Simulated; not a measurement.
1T (CdI2-type) TiSe2 (undistorted form, which takes a superstructure on cooling) was calculated with r²SCAN+rVV10 (plane waves, PAW).

Settings: plane-wave cutoff 560 eV, 18×18×10 k mesh (along the axes of the cell as run), Fermi–Dirac smearing 0.05 eV, no spin polarisation, scalar-relativistic PAW data made under PBE.

Properties against volume:

Shape and atoms are relaxed at each volume.

| V (Å³/atom) | P (GPa) | c (Å) | a (Å) |
|---|---|---|---|
| 21.138 | 1.52 | 5.912 | 3.519 |
| 21.579 | 0.65 | 5.988 | 3.533 |
| 22.019 | 0.01 | 6.075 | 3.543 |
| 22.460 | -0.54 | 6.164 | 3.553 |
| 22.900 | -0.96 | 6.256 | 3.561 |

Note: the bulk modulus comes from volumes at which shape and atoms were relaxed.

The program is a quantum-chemistry and plane-wave code.
